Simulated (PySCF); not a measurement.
Several molecules and their computed UV-vis stick spectra, shuffled. Computed, not measured: PySCF 2.14.0, density-fitted response routines, TDDFT B3LYP/def2-SVPD, vertical, gas phase, core orbitals frozen in the response. Geometries: GFN2-xTB; one conformer of each isolated species. Triplets are in the Tamm–Dancoff approximation.

A. `COP(=O)(OC)OC` (C3H9O4P)
B. `C` (CH4)
C. `C#C[C@H](C)C(F)=C(F)F` (C6H5F3)
D. `N#C[C@@H]1[SiH2]O[SiH2]C1=O` (C3H5NO2Si2)

Lowest singlet levels (six at most, fewer where fewer were computed) with oscillator strengths:

1. 10.36 eV (f 0.382 summed over 3 states); 12.71 eV (f 0.000 summed over 3 states) [of 8 roots; the last level is left out, as the window may have cut its degenerate partner]; T1 9.97 eV
2. 7.67 eV (f 0.064 summed over 2 states); 8.07 eV (f 0.000); 8.41 eV (f 0.001 summed over 2 states); 8.44 eV (f 0.012); 8.51 eV (f 0.015 summed over 2 states); T1 7.48 eV
3. 3.26 eV (f 0.000); 5.43 eV (f 0.004); 5.50 eV (f 0.011); 5.88 eV (f 0.004); 6.09 eV (f 0.036); 6.15 eV (f 0.010); T1 2.66 eV
4. 6.40 eV (f 0.003); 6.45 eV (f 0.022); 6.60 eV (f 0.003); 6.71 eV (f 0.023); 6.81 eV (f 0.007); 7.02 eV (f 0.029); T1 4.46 eV

Problem. Which spectrum belongs to which structure?

Solution. 1 = B, 2 = A, 3 = D, 4 = C.
- A: S1 at 7.67 eV, HOMO-1/HOMO→LUMO (≥96%); Löwdin shares by element: HOMO (one of a set within 0.03 eV) oxygen 80% or more, phosphorus 5%; LUMO carbon 37%, phosphorus 10% (atoms not listed hold the other 53%); HOMO -8.33 and LUMO 0.24 eV; point group C3, 3 of its 8 listed states under f = 0.0005.
- B: S1 at 10.36 eV, HOMO-2/HOMO-1/HOMO→LUMO (100%); Löwdin shares by element: HOMO (one of a set within 0.03 eV) carbon 50%, hydrogen 45% or more; LUMO carbon 57%, hydrogen 32% or more; HOMO -10.79 and LUMO 0.66 eV; point group Td, 3 of its 6 listed states under f = 0.0005.
- C: S1 at 6.40 eV, HOMO→LUMO+2 (60%), HOMO→LUMO+1 (26%), HOMO→LUMO+3 (8%); Löwdin shares by element: HOMO carbon 53% or more, fluorine 21% or more (atoms not listed hold the other 26%); LUMO carbon 58% or more (atoms not listed hold the other 42%); HOMO -7.24 and LUMO -0.13 eV.
- D: S1 at 3.26 eV, HOMO→LUMO (98%); Löwdin shares by element: HOMO oxygen 47% or more, carbon 27% or more, silicon 9% or more (atoms not listed hold the other 17%); LUMO carbon 42% or more, oxygen 30% or more, silicon 8% or more (atoms not listed hold the other 20%); HOMO -7.30 and LUMO -2.45 eV.

A slash joins orbitals within 0.01 eV of each other, whose weights are summed (≥ marks a lower bound).

Run times: 4 timed runs behind this (TDDFT B3LYP/def2-SVPD; inputs of 5 to 17 atoms) took 0.9 to 71 s of wall time each, on one thread of Arm Neoverse V1 (where recorded). Some hosts were shared with other jobs, which can slow a run.
